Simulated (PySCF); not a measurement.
**doublet OH: levels of theory compared**

We compute a comparison of 6 runs (UHF/3-21G, UB3LYP/6-31G*, UB3LYP/aug-cc-pVTZ, UBLYP/aug-cc-pVTZ, UCAM-B3LYP/aug-cc-pVTZ, UPBE0/aug-cc-pVTZ) of doublet OH. Input form: a Python script.

Program for the calculation: PySCF 2.14.0.

3 further runs of the same task are left out: 3 set aside as unsound or not needed.

## Step 1: The molecule

OH: 2 atoms, total charge 0, spin state doublet. SMILES of the parent species: `[OH-]`. The shape is that of a PBE0-D4/def2-TZVPD optimisation. That shape belongs to the parent species and isn't relaxed for this state.

Bond lengths: O1–H2 0.964 Å.

## Step 2: The energy at UHF/3-21G (run 1)

Input file input.py:

```python
from pyscf import gto

system = gto.M(
    atom='''
O      0.411800    -0.131800     0.212500
H     -0.411800     0.131800    -0.212500
''',
    spin=1,
    verbose=3,
    basis='3-21g',
    max_memory=1860,
)

myscf = system.UHF()
myscf.conv_tol = 1e-10
myscf.kernel()
if not myscf.converged:
    myscf = myscf.newton().run(myscf.mo_coeff, myscf.mo_occ)

energy = myscf.e_tot
print('E = %.10f Eh' % energy)
```

Launch:

```sh
$ OMP_NUM_THREADS=1 python input.py
```

Standard output:

```text
converged SCF energy = -74.9697950071644  <S^2> = 0.75296749  2S+1 = 2.0029653
E = -74.9697950072 Eh
```

It took 0.89 s on 1 thread of Arm Neoverse V1, shared host; peak memory 0.12 GiB.

## Step 3: The energy at UB3LYP/6-31G(d) (spherical functions) (run 2)

Input file job.py:

```python
from pyscf import gto, dft

system = gto.Mole()
system.atom = '''
O    0.411800  -0.131800   0.212500
H   -0.411800   0.131800  -0.212500
'''
system.max_memory = 1860
system.charge = 0
system.basis = '6-31g*'
system.verbose = 4
system.spin = 1
system.build()

ks = dft.UKS(system)
ks.xc = 'b3lyp'
ks.grids.level = 5
ks.conv_tol = 1e-10
ks.kernel()
if not ks.converged:
    ks = ks.newton().run(ks.mo_coeff, ks.mo_occ)

energy = ks.e_tot
print(f'total energy: {energy:.8f} hartree')
```

Launch:

```sh
$ OMP_NUM_THREADS=1 python job.py
```

Standard output:

```text
PySCF version 2.14.0

[INPUT] num. atoms = 2
[INPUT] num. electrons = 9
[INPUT] charge = 0
[INPUT] spin (= nelec alpha-beta = 2S) = 1
[INPUT] symmetry False subgroup None
[INPUT] Mole.unit = angstrom
[INPUT] Symbol           X                Y                Z      unit          X                Y                Z       unit  Magmom
[INPUT]  1 O      0.411800000000  -0.131800000000   0.212500000000 AA    0.778189218096  -0.249065903218   0.401566801470 Bohr   0.0
[INPUT]  2 H     -0.411800000000   0.131800000000  -0.212500000000 AA   -0.778189218096   0.249065903218  -0.401566801470 Bohr   0.0

nuclear repulsion = 4.39356704194782
number of shells = 8
number of NR pGTOs = 31
number of NR cGTOs = 16
basis = 6-31g*
ecp = {}

[... 33 lines left out ...]
WARN: beta  nocc = 4  HOMO -0.390645832703108 >= LUMO -0.390645830114944
[... 38 lines left out ...]
converged SCF energy = -75.7211987116193  <S^2> = 0.7518687  2S+1 = 2.0018678
total energy: -75.72119871 hartree
```

Run time: 1.9 s. Hardware: 1 thread of Arm Neoverse V1, shared host; peak memory 0.17 GiB.

## Step 4: The energy at UB3LYP/aug-cc-pVTZ (run 3)

Input file calc.py:

```python
from pyscf import gto, dft

mol = gto.M(
    atom=[
    ('O', (0.411800, -0.131800, 0.212500)),
    ('H', (-0.411800, 0.131800, -0.212500)),
],
    spin=1,
    charge=0,
    max_memory=1860,
    verbose=3,
    basis='aug-cc-pvtz',
)

myscf = dft.UKS(mol)
myscf.xc = 'b3lyp'
myscf.conv_tol = 1e-10
myscf.grids.level = 5
myscf.kernel()
if not myscf.converged:
    myscf = myscf.newton().run(myscf.mo_coeff, myscf.mo_occ)

e_final = myscf.e_tot
print('E = %.10f Eh' % e_final)
```

Launch:

```sh
$ OMP_NUM_THREADS=1 python calc.py
```

Standard output:

```text
converged SCF energy = -75.7684746982211  <S^2> = 0.75261436  2S+1 = 2.0026126
E = -75.7684746982 Eh
```

It took 5.4 s on 1 thread of Arm Neoverse V1, shared host; peak memory 0.32 GiB.

Runs 4 to 5 aren't shown in full; the table further down has their settings and results.

## Step 5: The energy at UPBE0/aug-cc-pVTZ (run 6)

Input file mol.xyz:

```xyz
2
HO
O      0.411800    -0.131800     0.212500
H     -0.411800     0.131800    -0.212500
```

Input file run.py:

```python
from pyscf import gto, dft

mol = gto.Mole()
mol.atom = 'mol.xyz'
mol.charge = 0
mol.spin = 1
mol.max_memory = 1860
mol.basis = 'aug-cc-pvtz'
mol.verbose = 3
mol.build()

mf = dft.UKS(mol)
mf.xc = 'pbe0'
mf.grids.level = 5
mf.conv_tol = 1e-10
mf.kernel()
if not mf.converged:
    mf = mf.newton().run(mf.mo_coeff, mf.mo_occ)

e_tot = mf.e_tot
print(f'total energy: {e_tot:.8f} hartree')
```

Launch:

```sh
$ OMP_NUM_THREADS=1 python run.py
```

Standard output:

```text
WARN: HOMO -0.393316169320803 >= LUMO -0.393316169320801

converged SCF energy = -75.685578300365  <S^2> = 0.75289993  2S+1 = 2.0028978
total energy: -75.68557830 hartree
```

It took 5.1 s on 1 thread of Arm Neoverse V1, shared host; peak memory 0.32 GiB.

## Step 6: All runs side by side

```
run                                level  integration grid  energy (Eh)  dipole moment (D)  HOMO energy (eV)  LUMO energy (eV)  wall time
  1                            UHF/3-21G                 –   -74.969795               1.99            -13.11              4.79     0.89 s
  2  UB3LYP/6-31G* (spherical functions)                 5   -75.721199               1.76             -8.21             -4.17      1.9 s
  3                   UB3LYP/aug-cc-pVTZ                 5   -75.768475               1.64             -9.02             -5.05      5.4 s
  4                    UBLYP/aug-cc-pVTZ                 5   -75.755379               1.60             -7.39             -6.56      5.4 s
  5               UCAM-B3LYP/aug-cc-pVTZ                 5   -75.742425               1.67            -10.89             -3.30      6.9 s
  6                    UPBE0/aug-cc-pVTZ                 5   -75.685578               1.65             -9.25             -4.32      5.1 s
```

## Step 7: Results

| quantity | value |
| --- | --- |
| run 6: total energy | -75.68558 Eh |
| run 6: dipole moment | 1.65 D |
| run 6: HOMO energy (highest over α and β) | -9.25 eV |
| run 6: LUMO energy (lowest over α and β) | -4.32 eV |
| run 6: ⟨S²⟩ | 0.753 |

**Reading.** The dipole moment (its size) runs from 1.60 D (UBLYP/aug-cc-pVTZ) to 1.99 D (UHF/3-21G). The two ends differ in method and basis. Totals of different functionals can't be ranked against each other. All runs together took 26 s, the longest 6.9 s.
